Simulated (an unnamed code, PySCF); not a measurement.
Species: sum formula H4BSiO3, charge 0, multiplicity 2. It need not be the lowest isomer of its formula. SMILES: OB(O[SiH2])O
Structure (B3LYP-D3(BJ)/def2-TZVP (unnamed code) minimum search):
```xyz
9

O     -1.9987    -0.8992    -0.2162
B     -0.8876    -0.0999    -0.2492
O     -0.9631     1.1448    -0.8093
O      0.3021    -0.5341     0.2721
Si     1.7918     0.1798     0.4199
H     -1.8316    -1.7513     0.1978
H     -1.8405     1.3539    -1.1442
H      1.6735     1.4682     1.1558
H      2.6292    -0.7811     1.1848
```
Charge 0, spin multiplicity 2.


Quantity: enthalpy of formation at 298 K (from the atomisation energy, B3LYP-D3(BJ)/def2-TZVP harmonic zero-point and thermal terms from PySCF, and the atoms' enthalpies of formation in the G2/97 table, which holds older values for B and Si; no spin-orbit terms, and no core term in the frozen-core levels), in kJ/mol. Correlated levels leave the core frozen unless marked. UHF or UKS for open shells. No spin-orbit coupling. Non-relativistic. The coupled-cluster limit lacks core correlation, which all-electron functionals hold. CBS marks a two-point X^-3 extrapolation of the correlation energy; Hartree-Fock from the larger set.

| level | program | enthalpy of formation at 298 K (kJ/mol) |
|---|---|---|
| HF/6-31G* | unnamed code | 176.1 |
| HF/cc-pV(Q+d)Z | unnamed code | 91.9 |

**Question.** Predict the CCSD(T)/CBS(cc-pV(T+d)Z,cc-pV(Q+d)Z) result (unnamed code).

**Answer.** -881.9 kJ/mol
